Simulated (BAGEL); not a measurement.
**BNH3F (SMILES NBF) at HF/3-21G (density fitting with qzvpp-jkfit)**

Aim: the vertical ionisation energy of BNH3F at HF/3-21G (density fitting with qzvpp-jkfit), from 2 runs. 

The results are computed with BAGEL 1.2.2.

**1. The molecule**

BNH3F: 6 atoms, total charge 0, spin state singlet. SMILES: `NBF`. The coordinates come from a PBE0-D4/def2-TZVP relaxation.

Bond lengths: N1–B2 1.389 Å, B2–F3 1.337 Å, N1–H4 1.004 Å, N1–H5 1.006 Å, B2–H6 1.196 Å. Angles: N1–B2–F3 119.2°, N1–B2–H6 121.8°, F3–B2–H6 119.0°, B2–N1–H4 122.4°, B2–N1–H5 122.9°, H4–N1–H5 114.6°.

**2. The energy at HF/3-21G (density fitting with qzvpp-jkfit)**

Contents of job.json:

```json
{ "bagel": [

{
  "title": "molecule",
  "basis": "3-21g",
  "df_basis": "qzvpp-jkfit",
  "angstrom": true,
  "geometry": [
    { "atom": "N", "xyz": [   -0.426400,    0.101100,   -0.582100 ] },
    { "atom": "B", "xyz": [    0.415700,   -0.151700,    0.493800 ] },
    { "atom": "F", "xyz": [    0.446700,    0.710400,    1.515900 ] },
    { "atom": "H", "xyz": [   -0.487800,   -0.513300,   -1.373400 ] },
    { "atom": "H", "xyz": [   -1.022000,    0.910700,   -0.632200 ] },
    { "atom": "H", "xyz": [    1.115700,   -1.121200,    0.531800 ] }
  ]
},
{
  "title": "hf"
},
{
  "title": "print",
  "file": "orbitals.molden",
  "orbitals": true
}

]}
```

Command:

```sh
BAGEL_NUM_THREADS=1 BAGEL job.json > job.out
```

Output:

```text
* using 1 threads per process

  ===============================================================
  ===============================================================

  *** Geometry ***

  { "atom" : "N", "xyz" : [     -0.805779,      0.191051,     -1.100010 ] },
  { "atom" : "B", "xyz" : [      0.785559,     -0.286671,      0.933147 ] },
  { "atom" : "F", "xyz" : [      0.844141,      1.342461,      2.864636 ] },
  { "atom" : "H", "xyz" : [     -0.921808,     -0.969996,     -2.595350 ] },
  { "atom" : "H", "xyz" : [     -1.931300,      1.720974,     -1.194685 ] },
  { "atom" : "H", "xyz" : [      2.108367,     -2.118761,      1.004956 ] },

  Number of auxiliary basis functions:      283

  Since a DF basis is specified, we compute 2- and 3-index integrals:
    o Being stored without compression. Storage requirement is 0.002 GB

  Number of basis functions:       33
  Number of electrons      :       24

    * METHOD: MOLECULE                             0.05

  *** RHF ***

  === Nuclear Repulsion ===
    65.1806223695

      * DIIS with orbital gradients will be used.

  === RHF iteration (3-21g) ===
      0       -179.33037250          0.04013532           0.00
      1       -179.42482432          0.02023166           0.00
      2       -179.45181198          0.00192484           0.00
      3       -179.45229469          0.00036950           0.00
      4       -179.45230809          0.00011414           0.00
      5       -179.45230952          0.00001737           0.00
      6       -179.45230958          0.00000493           0.00
      7       -179.45230958          0.00000104           0.00
      8       -179.45230958          0.00000023           0.00
      9       -179.45230958          0.00000009           0.00
     10       -179.45230958          0.00000003           0.00
     11       -179.45230958          0.00000001           0.00
    * SCF iteration converged.

    * Permanent dipole moment:
           (    0.467009,     0.158801,     0.933522) a.u.

    * METHOD: HF                                   0.10

    * METHOD: PRINT                                0.00

  ===============================================================
```

It took 0.32 s on 1 thread of Arm Neoverse V1, shared host.

**3. The doublet cation, same level**

Contents of input.json:

```json
{ "bagel" : [

{
  "title" : "molecule",
  "basis" : "3-21g",
  "df_basis" : "qzvpp-jkfit",
  "angstrom" : "true",
  "geometry" : [
    { "atom" : "N", "xyz" : [   -0.426400,    0.101100,   -0.582100 ] },
    { "atom" : "B", "xyz" : [    0.415700,   -0.151700,    0.493800 ] },
    { "atom" : "F", "xyz" : [    0.446700,    0.710400,    1.515900 ] },
    { "atom" : "H", "xyz" : [   -0.487800,   -0.513300,   -1.373400 ] },
    { "atom" : "H", "xyz" : [   -1.022000,    0.910700,   -0.632200 ] },
    { "atom" : "H", "xyz" : [    1.115700,   -1.121200,    0.531800 ] }
  ]
},
{
  "title" : "uhf",
  "charge" : 1,
  "nopen" : 1
},
{
  "title" : "print",
  "file" : "orbitals.molden",
  "orbitals" : "true"
}

]}
```

Command:

```sh
BAGEL_NUM_THREADS=1 BAGEL input.json > input.out
```

Output:

```text
* using 1 threads per process

  ===============================================================
  ===============================================================

  *** Geometry ***

  { "atom" : "N", "xyz" : [     -0.805779,      0.191051,     -1.100010 ] },
  { "atom" : "B", "xyz" : [      0.785559,     -0.286671,      0.933147 ] },
  { "atom" : "F", "xyz" : [      0.844141,      1.342461,      2.864636 ] },
  { "atom" : "H", "xyz" : [     -0.921808,     -0.969996,     -2.595350 ] },
  { "atom" : "H", "xyz" : [     -1.931300,      1.720974,     -1.194685 ] },
  { "atom" : "H", "xyz" : [      2.108367,     -2.118761,      1.004956 ] },

  Number of auxiliary basis functions:      283

  Since a DF basis is specified, we compute 2- and 3-index integrals:
    o Being stored without compression. Storage requirement is 0.002 GB

  Number of basis functions:       33
  Number of electrons      :       24

    * METHOD: MOLECULE                             0.05

  *** Open-shell HF ***

  === Nuclear Repulsion ===
    65.1806223695

      * DIIS with orbital gradients will be used.

  === UHF iteration (3-21g) ===
      0       -178.97604101          0.06521864           0.01
      1       -179.05916205          0.04191758           0.01
      2       -179.07824566          0.02611408           0.01
      3       -179.08952026          0.00136089           0.01
      4       -179.08977504          0.00034718           0.01
      5       -179.08981122          0.00012025           0.01
      6       -179.08982580          0.00003589           0.01
      7       -179.08982852          0.00000833           0.01
      8       -179.08982904          0.00000369           0.01
      9       -179.08982917          0.00000186           0.01
     10       -179.08982920          0.00000069           0.01
     11       -179.08982920          0.00000018           0.01
     12       -179.08982920          0.00000008           0.01
     13       -179.08982920          0.00000005           0.01
     14       -179.08982920          0.00000003           0.01
     15       -179.08982920          0.00000001           0.01
     16       -179.08982920          0.00000001           0.01
    * SCF iteration converged.

    * S^2 (UHF) is 0.7573

    * Permanent dipole moment:
           (    1.065202,     0.517922,     2.305168) a.u.

    * METHOD: UHF                                  0.19

    * METHOD: PRINT                                0.00

  ===============================================================
```

Wall time 0.4 s (1 thread of Arm Neoverse V1, shared host).

**4. What came out**

Level: HF/3-21G (density fitting with qzvpp-jkfit).

| quantity | value |
| --- | --- |
| singlet BNH3F: total energy | -179.45231 Eh |
| singlet BNH3F: dipole moment | 2.68 D |
| singlet BNH3F: HOMO energy | -11.90 eV |
| singlet BNH3F: LUMO energy | 5.61 eV |
| singlet BNH3F: HOMO–LUMO gap | 17.52 eV |
| doublet cation: total energy | -179.08983 Eh |
| doublet cation: ⟨S²⟩ | 0.757 |
| vertical ionisation energy (to the doublet cation) | 9.864 eV |

What this shows: Removing an electron at fixed nuclei costs 9.86 eV (227 kcal/mol). −ε(HOMO) before ionisation, 11.90 eV, is 2.04 eV above this ionisation energy.
